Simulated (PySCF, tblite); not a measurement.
Isomers of C4H5FN (doublet state). Computed with GFN2-xTB (tblite): harmonic, unscaled wavenumbers at the GFN2-xTB geometry, gas phase. Errors from tens to a few hundred cm⁻¹ against measured bands are possible. One conformer each. Open shells enter through the occupations alone, without spin polarisation, and single modes of such species can be off by tens of per cent.

Electronic energies: B3LYP/pcH-1 single points on the GFN2-xTB geometries (PySCF, gas phase).

| SMILES | electronic energy, lowest = 0 (kcal/mol) |
| --- | --- |
| F[CH]C[C@@H]1C=N1 | 11.9 |
| F/C=C/[C@@H]1[CH]N1 | 11.9 |
| F/C=C/[C@@H]1C[N]1 | 0.0 |

Task: How do GFN2-xTB zero-point energies change the relative energies?

Result: 
```json
{"SMILES": "F/C=C/[C@@H]1C[N]1", "ZPE (kcal/mol)": "49.5", "of it from modes above 1550 cm⁻¹": "24.1", "electronic (kcal/mol)": "0.0", "with ZPE, lowest = 0 (kcal/mol)": "0.0", "lowest mode (cm⁻¹)": "106", "rings": "1"}
{"SMILES": "F[CH]C[C@@H]1C=N1", "ZPE (kcal/mol)": "49.3", "of it from modes above 1550 cm⁻¹": "24.5", "electronic (kcal/mol)": "11.9", "with ZPE, lowest = 0 (kcal/mol)": "11.6", "lowest mode (cm⁻¹)": "50", "rings": "1"}
{"SMILES": "F/C=C/[C@@H]1[CH]N1", "ZPE (kcal/mol)": "49.9", "of it from modes above 1550 cm⁻¹": "24.8", "electronic (kcal/mol)": "11.9", "with ZPE, lowest = 0 (kcal/mol)": "12.3", "lowest mode (cm⁻¹)": "75", "rings": "1"}
```

The zero-point energies span 0.6 kcal/mol, from `F[CH]C[C@@H]1C=N1` to `F/C=C/[C@@H]1[CH]N1`. The order is unchanged.

Task: And how do the electronic energies of GFN2-xTB itself compare?

Result: `F/C=C/[C@@H]1C[N]1` 0.0; `F[CH]C[C@@H]1C=N1` 18.5; `F/C=C/[C@@H]1[CH]N1` 8.1 kcal/mol, lowest = 0. Against the energies above, taken from the same isomer `F/C=C/[C@@H]1C[N]1`, the largest difference is 6.6 kcal/mol.

Task: What do entropy and thermal enthalpy add at 298.15 K and 1 bar (rigid rotor, harmonic oscillator, one conformer each)?

Result: 
```json
{"SMILES": "F/C=C/[C@@H]1C[N]1", "point group": "C1", "symmetry number": "1", "S (cal/(mol K))": "79.4", "H − H(0) (kcal/mol)": "4.47", "ZPE + H − H(0) − TS (kcal/mol)": "30.3"}
{"SMILES": "F[CH]C[C@@H]1C=N1", "point group": "C1", "symmetry number": "1", "S (cal/(mol K))": "82.9", "H − H(0) (kcal/mol)": "4.75", "ZPE + H − H(0) − TS (kcal/mol)": "29.3"}
{"SMILES": "F/C=C/[C@@H]1[CH]N1", "point group": "C1", "symmetry number": "1", "S (cal/(mol K))": "79.7", "H − H(0) (kcal/mol)": "4.47", "ZPE + H − H(0) − TS (kcal/mol)": "30.6"}
```

S holds R ln(2S + 1) for the spin.

Wall times with 11 atoms in the input: PySCF (3 runs), 22 to 33 s each. They ran on one thread of various Arm Neoverse and Intel Xeon processors. The times give a sense of scale. The hosts were shared with other jobs.
